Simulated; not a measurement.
Relaxation path of C6H6 (intended: SMILES C1=CC2C1C=C2) (flat start with 0.03 A of noise). Method: PBE0-D3(BJ)/def2-TZVP, restricted as run.

SMILES: C1=CC2C=CC12
```xyz
12

C     -1.5270    -0.7343    -0.0131
C     -1.5292     0.7669    -0.0034
C      0.0104     0.6963    -0.0103
C      0.0365    -0.7462    -0.0273
C      1.5100    -0.7529     0.0205
C      1.5037     0.8133     0.0145
H     -2.2800    -1.5167     0.0101
H     -2.3182     1.5266    -0.0144
H     -0.0052     1.8603    -0.0273
H      0.0152    -1.9087     0.0153
H      2.3081    -1.5419     0.0165
H      2.2757     1.5372     0.0189
```
Charge 0, spin multiplicity 1.

Energy above the end point at the optimiser's evaluations (trial steps that it rejected included):

(evaluation, kcal/mol): (1, 327.15); (2, 226.69); (3, 104.17); (4, 22.52); (5, 0.34); (6, 0.03); (7, 0.00); (8, 0.00)

Distances along the way (Å):

| evaluation | C3–C4 |
|---|---|
| 1 | 1.44 |
| 2 | 1.66 |
| 3 | 2.02 |
| 5 | 2.75 |
| 6 | 2.77 |
| 8 | 2.78 |

Outcome: it rearranges (lost C3–C4), SMILES c1ccccc1; minimum (D6h). The intended structure (SMILES C1=CC2C1C=C2) lies 79.9 kcal/mol higher at this level.
